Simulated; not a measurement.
Input file:

```yaml
crystal:
  periodic: [false, false, false]
  atoms:
    - {symbol: B, position_ang: [-0.146148, 0.051902, 1.579122]}
    - {symbol: Na, position_ang: [-0.001730, 0.051902, -0.875492]}
    - {symbol: H, position_ang: [1.239253, -2.879931, 1.486610]}
    - {symbol: H, position_ang: [0.367749, 1.139426, 1.544806]}
basis:
  gaussian: {orbitals: 6-31G}
magnetization: {spin_polarized: false, initial_magnetization: 2}
correlation: {method: fci, electrons: outside_noble_gas}
```

```sh
$ dft run in.yaml --threads 1 --pin off --events-out ev --progress --plain --max-ram 2393MiB
```

Task: Roughly how long does this take on 1 thread of Arm Neoverse V1, shared host, and how much host memory?

Result: 9 s wall and 0.2 GiB.

```
563 factors; integrals over basis functions are off by at most 2.2e-7 eV
mean field evaluation 1: about -5098.5585 eV, gradient 8.5e0 eV
mean field evaluation 2: about -5098.5746 eV, gradient 8.5e0 eV
mean field evaluation 4: about -5100.5381 eV, gradient 3.5e0 eV
mean field evaluation 8: about -5100.7260 eV, gradient 1.2e0 eV
mean field evaluation 16: about -5100.7937 eV, gradient 3.2e-3 eV
mean field evaluation 32: about -5100.7299 eV, gradient 7.3e-1 eV
mean field evaluation 64: about -5099.3659 eV, gradient 5.5e-1 eV
mean field evaluation 96: about -5100.5909 eV, gradient 3.6e0 eV
mean field -5100.79373320 eV, -187.4507122531 hartree, gradient 1.6e-6 eV, S^2 2.000000; 10 other end points of the search recorded, 0 dependent functions left out
mean field evaluation 128: about -5100.8663 eV, gradient 5.9e-1 eV
mean field evaluation 160: about -5100.8798 eV, gradient 1.2e0 eV
mean field evaluation 192: about -5100.1994 eV, gradient 4.6e0 eV
mean field evaluation 224: about -5100.6802 eV, gradient 2.5e0 eV
6 core orbitals not correlated: weight in the atoms' cores, before any rotation towards them, 1.000 or more for the frozen orbitals, at most 0.000 for the correlated occupied ones
reference -5100.79373320 eV, -187.4507122531 hartree; 4, 2 occupied and 16, 18 virtual orbitals, 563 factors
state -5102.72067049 eV, -187.5215258921 hartree
Total energy: -5102.72067049 eV, -187.5215258921 hartree
```

Natural occupations: 1.9650 1.8518 1.0042 0.9752 0.0821 0.0556 0.0259 0.0190 0.0065 0.0053 0.0028 0.0021 0.0017 0.0011 0.0007 0.0004 0.0003 0.0002 0.0001 0.0000.
